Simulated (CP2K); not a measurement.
# B2NH5 (SMILES BNB) at GFN1-xTB

Aim: the energy change on altering one bond length of B2NH5 at GFN1-xTB, from 2 runs. 

The calculation is run with CP2K 2026.2.

3 further runs of the same task are left out: 3 set aside as unsound or not needed. Runs told in other sessions of the task aren't counted.

### Step 1. Starting point

The species is B2NH5 (8 atoms), meant as a singlet with charge 0. As SMILES, `BNB`. The shape is that of a PBE0-D4/def2-TZVP optimisation.

Bond lengths: B1–N2 1.417 Å, N2–B3 1.417 Å, B1–H4 1.194 Å, B1–H5 1.197 Å, N2–H6 1.011 Å, B3–H7 1.197 Å, B3–H8 1.194 Å. Angles: B1–N2–B3 125.8°, B1–N2–H6 117.1°, B3–N2–H6 117.1°, N2–B1–H4 118.5°, N2–B1–H5 119.5°, N2–B3–H7 119.4°, N2–B3–H8 118.5°, H4–B1–H5 122.0°, H7–B3–H8 122.0°.

### Step 2. The energy at GFN1-xTB

Input file gas.inp:

```
&GLOBAL
  PROJECT_NAME gas
  RUN_TYPE ENERGY
  PRINT_LEVEL MEDIUM
&END GLOBAL

&FORCE_EVAL
  METHOD QUICKSTEP
  &DFT
    CHARGE 0
    MULTIPLICITY 1
    &QS
      METHOD XTB
      EPS_DEFAULT 1.0E-10
      &XTB
        GFN_TYPE TBLITE
        &TBLITE
          METHOD GFN1
        &END TBLITE
        CHECK_ATOMIC_CHARGES F
      &END XTB
    &END QS
    &POISSON
      PERIODIC NONE
      POISSON_SOLVER ANALYTIC
    &END POISSON
    &SCF
      SCF_GUESS ATOMIC
      EPS_SCF 1.0E-07
      MAX_SCF 150
      ADDED_MOS 4
      &DIAGONALIZATION
        ALGORITHM STANDARD
      &END DIAGONALIZATION
      &MIXING
        METHOD DIRECT_P_MIXING
        ALPHA 0.4
      &END MIXING
      &SMEAR ON
        METHOD FERMI_DIRAC
        ELECTRONIC_TEMPERATURE [K] 300
      &END SMEAR
    &END SCF
    &PRINT
      &MOMENTS
        PERIODIC F
        REFERENCE COM
        MAX_MOMENT 1
      &END MOMENTS
      &MO ON
        ENERGIES T
        OCCUPATION_NUMBERS T
        NDIGITS 6
        &EACH
          QS_SCF 0
        &END EACH
        ADD_LAST NUMERIC
      &END MO
      &HIRSHFELD OFF
      &END HIRSHFELD
    &END PRINT
  &END DFT
  &SUBSYS
    &CELL
      ABC [angstrom] 15.1 15.7 14.4
      PERIODIC NONE
    &END CELL
    &COORD
      B     -0.828200     0.654900    -0.693300
      N      0.260000     0.377700     0.170800
      B      0.695200    -0.910900     0.567700
      H     -1.449400    -0.261400    -1.140100
      H     -1.097800     1.791200    -0.954100
      H      0.771000     1.169500     0.536500
      H      1.631600    -1.014200     1.305600
      H      0.109700    -1.864100     0.150900
    &END COORD
    &TOPOLOGY
      &CENTER_COORDINATES
      &END CENTER_COORDINATES
    &END TOPOLOGY
  &END SUBSYS
&END FORCE_EVAL
```

Run with:

```sh
$ OMP_NUM_THREADS=1 cp2k.psmp -i gas.inp > gas.out 2>&1
```

What it wrote:

```text
CP2K| version string:                                       CP2K version 2026.2
[...]
 GLOBAL| Method name                                                        CP2K
[...]
 GLOBAL| Run type                                                         ENERGY
[...]
                             - Atoms:                                          8
[...]
                             - Spherical basis functions:                     22
[...]
 Number of electrons:                                                         16
[...]
  *** SCF run converged in    10 steps ***
[...]
  Fermi energy:                                                -0.30224587933874
[...]
 TB_DIPOLE| Moment [Debye]          0.43876426       0.68048698       0.31409053
 TB_DIPOLE| Derivative [a.u.]       0.00000000       0.00000000       0.00000000
[...]
 ENERGY| Total FORCE_EVAL ( QS ) energy [hartree]             -8.682670611153142
[...]
```

Run time: 1 s. Hardware: 1 thread of Intel Xeon Platinum 8259CL at 2.50GHz (Skylake/Cascade Lake), shared host; peak memory 0.22 GiB.

### Step 3. The distorted shape

Input file run.inp:

```
&global
    project_name run
    run_type ENERGY
    print_level MEDIUM
&end

&force_eval
    method Quickstep
    &dft
        &qs
            method XTB
            eps_default 1.0E-10
            &xtb
                gfn_type TBLITE
                &tblite
                    method GFN1
                &end
                check_atomic_charges F
            &end
        &end
        &poisson
            periodic NONE
            poisson_solver ANALYTIC
        &end
        &scf
            scf_guess ATOMIC
            eps_scf 1.0E-07
            max_scf 150
            added_mos 4
            &diagonalization
                algorithm STANDARD
            &end
            &mixing
                method DIRECT_P_MIXING
                alpha 0.4
            &end
            &smear ON
                method FERMI_DIRAC
                electronic_temperature [K] 300
            &end
        &end
        &print
            &moments
                periodic F
                reference COM
                max_moment 1
            &end
            &mo ON
                energies T
                occupation_numbers T
                ndigits 6
                &each
                    qs_scf 0
                &end
                add_last NUMERIC
            &end
            &hirshfeld OFF
            &end
        &end
    &end
    &subsys
        &cell
            abc 15.1 16 14.4
            periodic NONE
        &end
        &coord
            B     -0.747319     0.314005    -0.615059
            N      0.340881     0.036805     0.249041
            B      0.776081    -1.251795     0.645941
            H     -1.368519    -0.602295    -1.061859
            H     -1.097800     1.791200    -0.954100
            H      0.851881     0.828605     0.614741
            H      1.712481    -1.355095     1.383841
            H      0.190581    -2.204995     0.229141
        &end
        &topology
            &center_coordinates
            &end
        &end
    &end
&end
```

Run with:

```sh
$ OMP_NUM_THREADS=1 cp2k.psmp run.inp > run.out
```

What it wrote:

```text
CP2K| version string:                                       CP2K version 2026.2
[...]
 GLOBAL| Method name                                                        CP2K
[...]
 GLOBAL| Run type                                                         ENERGY
[...]
                             - Atoms:                                          8
[...]
                             - Spherical basis functions:                     22
[...]
 Number of electrons:                                                         16
[...]
  *** SCF run converged in    11 steps ***
[...]
  Fermi energy:                                                -0.30685386340457
[...]
 TB_DIPOLE| Moment [Debye]          0.61443890       0.14815244       0.47489023
 TB_DIPOLE| Derivative [a.u.]       0.00000000       0.00000000       0.00000000
[...]
 ENERGY| Total FORCE_EVAL ( QS ) energy [hartree]             -8.650530767317774
[...]
```

Run time: 1.1 s. Hardware: 1 thread of Intel Xeon Platinum 8259CL at 2.50GHz (Skylake/Cascade Lake), shared host; peak memory 0.22 GiB.

### Step 4. What came out

At GFN1-xTB:

| quantity | value |
| --- | --- |
| first shape: total energy | -8.68267 Eh |
| first shape: dipole moment (from atomic charges alone) | 0.87 D |
| first shape: HOMO energy | -12.05 eV |
| first shape: LUMO energy | -7.33 eV |
| first shape: HOMO–LUMO gap | 4.73 eV |
| first shape: dispersion energy | -4.24 kJ/mol |
| distorted shape: total energy | -8.65053 Eh |
| distorted shape: dipole moment (from atomic charges alone) | 0.79 D |
| distorted shape: HOMO energy | -11.81 eV |
| distorted shape: LUMO energy | -7.45 eV |
| distorted shape: HOMO–LUMO gap | 4.36 eV |
| distorted shape: dispersion energy | -4.82 kJ/mol |
| energy change with the B1–H5 bond stretched from 1.197 to 1.556 Å | 0.875 eV |

With the B1–H5 bond stretched from 1.197 to 1.556 Å the energy rises by 0.87 eV (84.4 kJ/mol). The first shape isn't relaxed at this level, so the change isn't measured from a minimum. The dipole (first shape) comes from point charges on the atoms alone, without atomic dipoles, so it is partial. The dipole (distorted shape) comes from point charges on the atoms alone, without atomic dipoles, so it is partial.
